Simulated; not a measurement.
Results of r²SCAN+rVV10 (plane waves, PAW) for zinc-blende AlP.

Settings: plane-wave cutoff 560 eV, 10×10×10 k mesh, Fermi–Dirac smearing 0.01 eV, scalar-relativistic PAW data made under PBE.

Cell (relaxed at this level):

```yaml
crystal:
  lattice:
    - [0.00000, 2.73453, 2.73453]
    - [2.73453, 0.00000, 2.73453]
    - [2.73453, 2.73453, 0.00000]
  atoms:
    - { symbol: Al, position: [0.00000, 0.00000, 0.00000] }
    - { symbol: P, position: [0.25000, 0.25000, 0.25000] }
```

Task: What does this level give for the width of the whole s-p valence band, band gap and pressure derivative B′ of the bulk modulus?

Result: 
* **width of the whole s-p valence band**: 11.98 eV
* **band gap**: 1.87 eV (indirect)
* **pressure derivative B′ of the bulk modulus**: 4.1

Computed values are for the static lattice.

Computing time: around 40 core-seconds (rough).

The program is a code for electronic structure.
